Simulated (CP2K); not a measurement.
# A workflow on CF (SMILES [C]F)

We compute energy and forces (doublet CF, UHSE06/cc-pVDZ), then energy and gradient (doublet CF, UHSE06/cc-pVDZ), then energy and gradient (doublet CF, UHSE06/cc-pVDZ), then energy and gradient (doublet CF, UHSE06/cc-pVDZ), then energy and forces (doublet CF, UHSE06/cc-pVDZ), then energy and forces (doublet CF, UHSE06/cc-pVDZ) of CF. The setting varied is the SCF convergence threshold. 

The results are computed with CP2K 2026.2.

6 further runs of the same task are left out: 6 set aside as unsound or not needed.

### 1 The system as given

CF has 2 atoms, charge 0, and is taken as a doublet. As SMILES, `[C]F`. The coordinates come from a PBE0-D4/def2-TZVP relaxation.

Bond lengths: C1–F2 1.268 Å.

### 2 Energy and forces at UHSE06/cc-pVDZ (run 1)

Input file run.inp:

```
&GLOBAL
   PROJECT_NAME run
   RUN_TYPE ENERGY_FORCE
   PRINT_LEVEL MEDIUM
&END GLOBAL

&FORCE_EVAL
   METHOD Quickstep
   &DFT
      BASIS_SET_FILE_NAME ./cc_pvdz.basis
      POTENTIAL_FILE_NAME POTENTIAL
      MULTIPLICITY 2
      UKS T
      # Quickstep
      &QS
         METHOD GAPW
         EPS_DEFAULT 1.0E-10
      &END QS
      # plane-wave cutoff in Ry
      &MGRID
         CUTOFF 280
         REL_CUTOFF 50
         NGRIDS 4
      &END MGRID
      &POISSON
         PERIODIC NONE
         POISSON_SOLVER WAVELET
      &END POISSON
      &SCF
         SCF_GUESS ATOMIC
         EPS_SCF 1.0E-05
         MAX_SCF 30
         &OT
            MINIMIZER DIIS
            PRECONDITIONER FULL_ALL
         &END OT
         &OUTER_SCF
            EPS_SCF 1.0E-05
            MAX_SCF 8
         &END OUTER_SCF
      &END SCF
      # exchange and correlation
      &XC
         &XC_FUNCTIONAL
            &HYB_GGA_XC_HSE06
            &END HYB_GGA_XC_HSE06
         &END XC_FUNCTIONAL
         &HF
            FRACTION 0.25
            &SCREENING
               EPS_SCHWARZ 1.0E-09
            &END SCREENING
            &INTERACTION_POTENTIAL
               POTENTIAL_TYPE SHORTRANGE
               OMEGA 0.11
            &END INTERACTION_POTENTIAL
            &MEMORY
               MAX_MEMORY 1750
            &END MEMORY
         &END HF
      &END XC
      &PRINT
         &MOMENTS
            PERIODIC F
            REFERENCE COM
            MAX_MOMENT 1
         &END MOMENTS
         &MO_CUBES
            NLUMO 5
            NHOMO -1
            WRITE_CUBE F
         &END MO_CUBES
         &HIRSHFELD OFF
         &END HIRSHFELD
      &END PRINT
   &END DFT
   &SUBSYS
      &CELL
         ABC 8.3 8.3 8.3
         PERIODIC NONE
      &END CELL
      &COORD
         C      4.150000     4.150000     3.515880
         F      4.150000     4.150000     4.784120
      &END COORD
      &KIND C
         BASIS_SET cc-pVDZ
         POTENTIAL ALL
      &END KIND
      &KIND F
         BASIS_SET cc-pVDZ
         POTENTIAL ALL
      &END KIND
   &END SUBSYS
   # extra output
   &PRINT
      &FORCES ON
      &END FORCES
   &END PRINT
&END FORCE_EVAL
```

On the command line:

```sh
$ OMP_NUM_THREADS=2 cp2k.psmp -i run.inp > run.out 2>&1
```

Log (excerpt; [...] marks lines left out):

```text
CP2K| version string:                                       CP2K version 2026.2
[...]
 GLOBAL| Method name                                                        CP2K
[...]
 GLOBAL| Run type                                                   ENERGY_FORCE
[...]
 DFT| Spin unrestricted (spin-polarized) Kohn-Sham calculation               UKS
 DFT| Multiplicity                                                             2
[...]
 DFT| Charge                                                                   0
[...]
 FUNCTIONAL| HYB_GGA_XC_HSE06:
[...]
 QS| Method:                                                                GAPW
[...]
 QS| Density cutoff [a.u.]:                                                140.0
[...]
 QS| Relative density cutoff [a.u.]:                                        25.0
[...]
                             - Atoms:                                          2
[...]
                             - Spherical basis functions:                     28
[...]
 Number of electrons:                                                          8
[...]
     1 OT DIIS     0.15E+00    2.2     0.64636314      -122.8957273365 -1.23E+02
[...]
     5 OT DIIS     0.15E+00    1.3     0.00000852      -137.6574670657 -2.51E-07
  *** SCF run converged in     5 steps ***
[...]
  Overlap energy of the core charge distribution:               0.00000013074683
  Self energy of the core charge distribution:               -133.67613630384938
  Core Hamiltonian energy:                                    -12.35638476902882
  Hartree energy:                                              20.71904157135207
  Exchange-correlation energy:                                 -4.11956954351837
  Hartree-Fock Exchange energy:                                -3.55174755816837
[...]
  Dipole moment [Debye]
    X= -0.3570647E-04 Y=  0.2460845E-04 Z=  0.8122034E+00  Total=      0.8122034
[...]
 HOMO - LUMO gap [eV] :    7.645694
 ENERGY| Total FORCE_EVAL ( QS ) energy [hartree]           -137.657467077882046
[...]
```

It took 51 s on 2 threads of Arm Neoverse V1, shared host; peak memory 0.64 GiB.

### 3 The distorted shape: energy and forces at UHSE06/cc-pVDZ (run 2)

Input file molecule.inp:

```
&FORCE_EVAL
  METHOD QUICKSTEP
  &DFT
    BASIS_SET_FILE_NAME ./cc_pvdz.basis
    POTENTIAL_FILE_NAME POTENTIAL
    MULTIPLICITY 2
    LSD T
    ! Quickstep
    &QS
      METHOD GAPW
      EPS_DEFAULT 1.0E-10
    &END QS
    &MGRID
      CUTOFF 280
      REL_CUTOFF 50
      NGRIDS 4
    &END MGRID
    &POISSON
      PERIODIC NONE
      POISSON_SOLVER WAVELET
    &END POISSON
    ! self-consistent field
    &SCF
      SCF_GUESS ATOMIC
      EPS_SCF 1.0E-05
      MAX_SCF 30
      &OT
        MINIMIZER DIIS
        PRECONDITIONER FULL_ALL
      &END OT
      &OUTER_SCF
        EPS_SCF 1.0E-05
        MAX_SCF 8
      &END OUTER_SCF
    &END SCF
    ! exchange and correlation
    &XC
      &XC_FUNCTIONAL
        &HYB_GGA_XC_HSE06
        &END HYB_GGA_XC_HSE06
      &END XC_FUNCTIONAL
      &HF
        FRACTION 0.25
        &SCREENING
          EPS_SCHWARZ 1.0E-09
        &END SCREENING
        &INTERACTION_POTENTIAL
          POTENTIAL_TYPE SHORTRANGE
          OMEGA 0.11
        &END INTERACTION_POTENTIAL
        &MEMORY
          MAX_MEMORY 1750
        &END MEMORY
      &END HF
    &END XC
    &PRINT
      &MOMENTS
        PERIODIC F
        REFERENCE COM
        MAX_MOMENT 1
      &END MOMENTS
      &MO_CUBES
        NLUMO 5
        NHOMO -1
        WRITE_CUBE F
      &END MO_CUBES
      &HIRSHFELD OFF
      &END HIRSHFELD
    &END PRINT
  &END DFT
  &SUBSYS
    ! vacuum box
    &CELL
      ABC 8.5 8.5 8.5
      PERIODIC NONE
    &END CELL
    &COORD
      C      4.250000     4.250000     3.489050
      F      4.250000     4.250000     5.010950
    &END COORD
    &KIND C
      BASIS_SET cc-pVDZ
      POTENTIAL ALL
    &END KIND
    &KIND F
      BASIS_SET cc-pVDZ
      POTENTIAL ALL
    &END KIND
  &END SUBSYS
  &PRINT
    &FORCES ON
    &END FORCES
  &END PRINT
&END FORCE_EVAL

&GLOBAL
  PROJECT_NAME molecule
  RUN_TYPE ENERGY_FORCE
  PRINT_LEVEL MEDIUM
&END GLOBAL
```

On the command line:

```sh
$ OMP_NUM_THREADS=2 cp2k.psmp -i molecule.inp -o molecule.out
```

Log (excerpt; [...] marks lines left out):

```text
[...]
 FUNCTIONAL| HYB_GGA_XC_HSE06:
[...]
 QS| Method:                                                                GAPW
[...]
 QS| Density cutoff [a.u.]:                                                140.0
[...]
 QS| Relative density cutoff [a.u.]:                                        25.0
[...]
                             - Atoms:                                          2
[...]
                             - Spherical basis functions:                     28
[...]
 Number of electrons:                                                          8
[...]
  *** SCF run converged in     6 steps ***
[...]
  Overlap energy of the core charge distribution:               0.00000000005278
  Self energy of the core charge distribution:               -133.67613630384938
  Core Hamiltonian energy:                                    -12.72952993479031
  Hartree energy:                                              21.05653190642158
  Exchange-correlation energy:                                 -4.07192580357033
  Hartree-Fock Exchange energy:                                -3.52312418545359
[...]
 HOMO - LUMO gap [eV] :    7.069484
 ENERGY| Total FORCE_EVAL ( QS ) energy [hartree]           -137.626760610046517
[...]
```

Run time: 50 s. Hardware: 2 threads of Arm Neoverse V1, shared host; peak memory 0.65 GiB.

Runs 3 to 4 aren't shown in full; the table further down has their settings and results.

(Continued in part 2 of 3.)
